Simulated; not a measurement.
Program: an electronic-structure code. Geometries: PBE0-D4/def2-TZVP. ΔE: electronic, gas phase. CCSD(T)/CBS adds triple-zeta CCSD(T) − MP2 to the extrapolated MP2 energy (def2 sets, frozen cores). This one scheme is used for every species. Functionals use def2-TZVPP. One conformer a species, not always the lowest.

Consider the substitution at a C–N bond: `C=NC#N` + `OC(O)O` → `N#COC(O)O` + `C=N`.

Problem. Is it downhill or uphill in electronic energy at CCSD(T)/CBS, and by how much? (Best estimate.)

Solution. The calculation gave: Uphill: ΔE = +44.7 kJ/mol.

Problem. What do these levels give: PBE-D4, B97M-V, r2SCAN0-D4, BHLYP-D4, CAM-B3LYP-D4, ωB97X-V, B2PLYP, revPBE, r2SCANh, RPA@PBE/def2-TZVPP, MP2/def2-SVP, SCS-MP2/def2-QZVPP? (Estimate.)

Solution. Computed: PBE-D4 41.1, B97M-V 40.1, r2SCAN0-D4 42.1, BHLYP-D4 44.3, CAM-B3LYP-D4 41.8, ωB97X-V 38.7, B2PLYP 43.5, revPBE 42.2, r2SCANh 41.4, RPA@PBE/def2-TZVPP 37.4, MP2/def2-SVP 41.3, SCS-MP2/def2-QZVPP 45.4 kJ/mol.

Largest T1 diagnostic among the species: 0.016.

At CCSD(T), def2-SVP lies −5.4 kJ/mol from the extrapolated value and def2-TZVPP −2.7 kJ/mol. Leaving LDA and LC-ωPBE aside and taking each functional with its dispersion term where it has one, the values spread over 5.6 kJ/mol, from ωB97X-V to BHLYP-D4.

Wall times of runs on species here (5 to 9 atoms): PBE-D4/def2-TZVPP single point (4 runs), 1.2 to 1.8 s each; PBE0-D4/def2-TZVP vibrational analysis (4 runs), 11 to 86 s each. They ran on 2 to 4 threads of Arm Neoverse V2 (where recorded). Some hosts were shared, and the program was a development build.
